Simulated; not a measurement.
Computed with an electronic-structure code on PBE0-D4/def2-TZVP structures; ΔE is electronic, products minus reactants. CCSD(T)/CBS is the MP2 limit (def2-TZVPP, def2-QZVPP) plus CCSD(T) − MP2 in def2-TZVPP, frozen cores. DFT in def2-TZVPP. B3LYP here is the variant with VWN-RPA as its local correlation; programs differ in this. Each species was taken in one conformer, which may not be the lowest.

`C[C@H]1C[C@@H]1S` → `C1CCSC1`  (isomerisation)

```json
{"level": "PBE-D4", "ΔE (kcal/mol)": "-21.7", "difference from CCSD(T)/CBS": "1.7"}
{"level": "PBE0-D4", "ΔE (kcal/mol)": "-22.5", "difference from CCSD(T)/CBS": "0.9"}
{"level": "B3LYP-D4", "ΔE (kcal/mol)": "-21.9", "difference from CCSD(T)/CBS": "1.5"}
{"level": "B2PLYP", "ΔE (kcal/mol)": "-21.9", "difference from CCSD(T)/CBS": "1.5"}
{"level": "PBE", "ΔE (kcal/mol)": "-21.0", "difference from CCSD(T)/CBS": "2.4"}
{"level": "r2SCAN", "ΔE (kcal/mol)": "-21.6", "difference from CCSD(T)/CBS": "1.8"}
{"level": "PBE0", "ΔE (kcal/mol)": "-21.9", "difference from CCSD(T)/CBS": "1.5"}
{"level": "B3LYP", "ΔE (kcal/mol)": "-20.7", "difference from CCSD(T)/CBS": "2.7"}
{"level": "HF/def2-TZVPP", "ΔE (kcal/mol)": "-21.4", "difference from CCSD(T)/CBS": "2.0"}
{"level": "MP2/def2-TZVPP", "ΔE (kcal/mol)": "-22.7", "difference from CCSD(T)/CBS": "0.7"}
{"level": "SCS-MP2/def2-TZVPP", "ΔE (kcal/mol)": "-22.5", "difference from CCSD(T)/CBS": "0.9"}
{"level": "CCSD/def2-TZVPP", "ΔE (kcal/mol)": "-22.5", "difference from CCSD(T)/CBS": "0.9"}
{"level": "CCSD(T)/def2-TZVPP", "ΔE (kcal/mol)": "-22.9", "difference from CCSD(T)/CBS": "0.5"}
{"level": "SCS-MP2/def2-QZVPP", "ΔE (kcal/mol)": "-22.8", "difference from CCSD(T)/CBS": "0.6"}
{"level": "HF/CBS(def2)", "ΔE (kcal/mol)": "-21.3", "difference from CCSD(T)/CBS": "2.1"}
{"level": "CCSD/CBS(def2)", "ΔE (kcal/mol)": "-23.1", "difference from CCSD(T)/CBS": "0.3"}
{"level": "CCSD(T)/CBS", "ΔE (kcal/mol)": "-23.4", "difference from CCSD(T)/CBS": "0"}
```

Largest T1 diagnostic among the species: 0.010.

From PBE to PBE0 (25 % exact exchange), in def2-TZVPP and without D4, ΔE moves by −1.0 kcal/mol. In def2-TZVPP, CCSD(T) changes the Hartree–Fock value by −1.5 kcal/mol (the triples alone add −0.4 kcal/mol) and MP2 changes it by −1.4 kcal/mol. The D4 term adds −1.2 kcal/mol with B3LYP and −0.6 kcal/mol with PBE0; it sums over pairs of atoms, weighted by their polarisabilities, and B3LYP, whose exchange is more repulsive, gets the larger term.

CCSD(T)/CBS has its own doubt, a few kJ/mol and more with outer-core shells, so smaller differences from it don't rank the levels.

Wall times of runs on species here (13 atoms): PBE-D4/def2-TZVPP single point (2 runs), 1.9 to 2.9 s each; PBE0-D4/def2-TZVPP single point (2 runs), 2.2 to 3.5 s each; B3LYP-D4/def2-TZVPP single point (2 runs), 3.5 to 6 s each; MP2/def2-QZVPP single point (2 runs), 18 to 34 s each; CCSD(T)/def2-TZVPP single point (2 runs), 1.9 to 3.8 min each; PBE0-D4/def2-TZVP vibrational analysis, 3.5 min. They ran on 4 threads of AMD EPYC 9R14 or Arm Neoverse V2. The hosts were shared, and the program was a development build.
